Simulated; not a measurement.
A nudged elastic band was laid between two geometries of CH6Si + ClH (10 atoms, charge 0, multiplicity 1).

These are results of an electronic-structure code, RKS PBE-D4/def2-SVP, not measurements.

```
movable images  : 5
climbing image  : yes
spring          : 5.0 eV/Å²
optimiser       : quadratic models (default)
start path      : through a guess of the saddle point
force threshold : 0.05 eV/Å
iteration limit : 60
end points      : relaxed
```

Image 0:

```xyz
10
Properties=species:S:1:pos:R:3
Si -0.837 -0.545 -0.256
H 0.173 -1.085 -1.249
H -1.752 -1.688 0.097
H -1.634 0.515 -0.965
C 0.054 0.143 1.255
H 1.350 0.312 -1.786
Cl 1.925 1.483 -1.787
H 0.610 -0.656 1.786
H -0.666 0.596 1.967
H 0.776 0.924 0.940
```

Image 6:

```xyz
10
Properties=species:S:1:pos:R:3
Si -1.055 0.403 -0.345
H 2.221 -1.795 -1.162
H -1.612 -0.931 -0.754
H -2.182 1.379 -0.159
C -0.004 0.271 1.204
H 1.878 -1.162 -1.432
Cl 0.124 1.107 -1.927
H 0.813 -0.464 1.061
H -0.629 -0.060 2.060
H 0.445 1.252 1.456
```

Task: What changes between the two ends?

Result: Bonds broken: Si1–H2, H6–Cl7. Bonds formed: Si1–Cl7, H2–H6. CH6Si + ClH becomes CH5ClSi + H2.

Task: Give the energies along the band, and the barrier.

Result: It converged. The highest image is number 3 of 0 to 6, 1.35 eV above the first end and 2.03 eV above the last; the last end lies 0.68 eV below the first. Neighbouring images differ by up to 1.5 eV, so the band resolves the path poorly. A vibrational analysis at the climbing image gives one clearly imaginary mode, 870i cm⁻¹: a first-order saddle point. The orbitals stay closed-shell, which can raise the energy where a bond breaks towards radicals; this wasn't checked here.

```json
{"image": "0", "path coordinate (Å)": "0.00", "energy (eV)": "0.00", "Si1–H2 (Å)": "1.52", "H6–Cl7 (Å)": "1.30", "Si1–Cl7 (Å)": "3.75"}
{"image": "1", "path coordinate (Å)": "0.69", "energy (eV)": "0.04", "Si1–H2 (Å)": "1.52", "H6–Cl7 (Å)": "1.31", "Si1–Cl7 (Å)": "3.51"}
{"image": "2", "path coordinate (Å)": "1.39", "energy (eV)": "0.42", "Si1–H2 (Å)": "1.55", "H6–Cl7 (Å)": "1.36", "Si1–Cl7 (Å)": "2.99"}
{"image": "3", "path coordinate (Å)": "2.08", "energy (eV)": "1.35", "Si1–H2 (Å)": "1.76", "H6–Cl7 (Å)": "1.72", "Si1–Cl7 (Å)": "2.53"}
{"image": "4", "path coordinate (Å)": "3.23", "energy (eV)": "-0.11", "Si1–H2 (Å)": "2.50", "H6–Cl7 (Å)": "2.22", "Si1–Cl7 (Å)": "2.14"}
{"image": "5", "path coordinate (Å)": "4.37", "energy (eV)": "-0.66", "Si1–H2 (Å)": "3.41", "H6–Cl7 (Å)": "2.76", "Si1–Cl7 (Å)": "2.10"}
{"image": "6", "path coordinate (Å)": "5.51", "energy (eV)": "-0.68", "Si1–H2 (Å)": "4.03", "H6–Cl7 (Å)": "2.91", "Si1–Cl7 (Å)": "2.09"}
```

Task: What is the geometry of the highest image?

Result: 
```xyz
10
Properties=species:S:1:pos:R:3
Si -0.587 -0.107 -0.427
H 0.463 -1.264 -1.241
H -1.426 -1.370 -0.322
H -1.516 0.871 -1.079
C 0.115 0.249 1.273
H 0.925 -0.493 -1.472
Cl 1.251 1.192 -1.588
H 0.962 -0.434 1.483
H -0.669 0.067 2.037
H 0.481 1.289 1.336
```

Time of the run: 2.7 min on 2 threads of Arm Neoverse V1, with other jobs on the host, peak memory 0.12 GiB.
